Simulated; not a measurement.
Results of LDA (plane waves, PAW) for hcp Ru.

A perfect cell of 2 atoms has -11516.5952 eV. A cell of 36 sites with one atom taken out, atoms relaxed at the host's volume, has -201537.3161 eV. Energies are extrapolated to zero smearing.

Defect cell: Run with plane-wave cutoff 500 eV, 5×5×5 k mesh, Fermi–Dirac smearing 0.1 eV, cell of 36 sites, scalar-relativistic PAW data made under PBE.

Perfect cell: Numerical settings: plane-wave cutoff 500 eV, 15×15×10 k mesh (along the axes of the cell as run), Fermi–Dirac smearing 0.1 eV, scalar-relativistic PAW data made under PBE.

Work out the vacancy formation energy, and the share of vacant sites at 2050 K if the formation entropy is left out.

E_f = E(35) − 35 × E_bulk per atom = -201537.3161 − 35 × (-11516.5952/2) = 3.10 eV. With k_B T = 0.17665 eV, exp(−3.10/0.17665) = 2e-08.

The cell is finite, so the vacancy feels its images.

Note: energies are extrapolated to zero smearing, and mesh and cell size move such values by some hundredths of an eV or more.

The program is a code for electronic structure.
